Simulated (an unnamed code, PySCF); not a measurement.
Noncovalent pair: CH2O (SMILES C=O) (first 4 atoms) with CH2O (SMILES C=O); geometry from B3LYP-D3(BJ)/def2-TZVP, rigid monomers moved along the line of their centres of mass till C1···O6 is 2.41 Å.
(charge 0, multiplicity 1):
```xyz
8

C      0.4344    -0.1544    -0.1398
O     -0.1445     0.8975    -0.2220
H     -0.1003    -1.1209    -0.1396
H      1.5356    -0.2159    -0.0809
C     -0.0804     0.6118     2.5951
O      0.4862    -0.3949     2.2607
H     -0.2445     0.8511     3.6614
H     -0.4586     1.3356     1.8516
```

Interaction energies are E(AB) − E(A) − E(B) at the monomers' geometry in the complex; basis-set methods are counterpoise corrected.

Correlated levels freeze the cores. CBS: X⁻³ extrapolation of the correlation energy, Hartree–Fock from the larger set.

Programs: unnamed code; PySCF for the dispersion terms.

PBE/def2-TZVPPD gives -144.4 meV for the interaction energy.

Task: How do the other levels lie against it? Give each less PBE: PBE-D3(BJ)/def2-TZVPPD, r2SCAN/def2-TZVPPD, B3LYP/def2-TZVPPD, wB97M-V/def2-TZVPPD, MP2/CBS(aug-cc-pVDZ, aug-cc-pVTZ), MP2/CBS(aug-cc-pVDZ, aug-cc-pVTZ) + ΔCCSD(T)/aug-cc-pVDZ.

Result: PBE-D3(BJ)/def2-TZVPPD -55.3; r2SCAN/def2-TZVPPD -58.8; B3LYP/def2-TZVPPD 75.4; wB97M-V/def2-TZVPPD -9.1; MP2/CBS(aug-cc-pVDZ, aug-cc-pVTZ) 0.2; MP2/CBS(aug-cc-pVDZ, aug-cc-pVTZ) + ΔCCSD(T)/aug-cc-pVDZ 11.9 meV. 3 of 6 lie above PBE; the widest gap is to B3LYP/def2-TZVPPD.
